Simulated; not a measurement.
System: C$_{4}$H$_{9}$, charge -1, multiplicity 1. 
Structure (B3LYP-D3(BJ)/def2-TZVP minimum search):
SMILES: C[C-](C)C
```xyz
13

C      0.0031     0.0032     0.4647
C      0.0018     1.4142    -0.0595
H     -0.0058     1.4669    -1.1952
H     -0.8786     1.9832     0.2691
H      0.8882     1.9805     0.2572
C      1.2236    -0.7095    -0.0530
H      1.2683    -0.7477    -1.1885
H      2.1579    -0.2263     0.2639
H      1.2722    -1.7550     0.2805
C     -1.2264    -0.7057    -0.0365
H     -1.2866    -0.7438    -1.1713
H     -1.2737    -1.7511     0.2976
H     -2.1548    -0.2197     0.2930
```
Charge -1, spin multiplicity 1.

Computed values are from the program. Spin-orbit coupling is left out. No relativistic terms.

Question: What is the entropy, 298 K, 1 atm at B3LYP-D3(BJ)/def2-TZVP?

Answer: 68.6 cal/(mol K), RRHO.

Question: What is the T1 diagnostic at CCSD/cc-pVTZ?

Answer: 0.013.

Question: What is the zero-point energy at B3LYP-D3(BJ)/def2-TZVP, harmonic?

Answer: 70.9 kcal/mol.

Question: What is the highest harmonic wavenumber at B3LYP-D3(BJ)/def2-TZVP?

Answer: 2993 cm⁻¹.
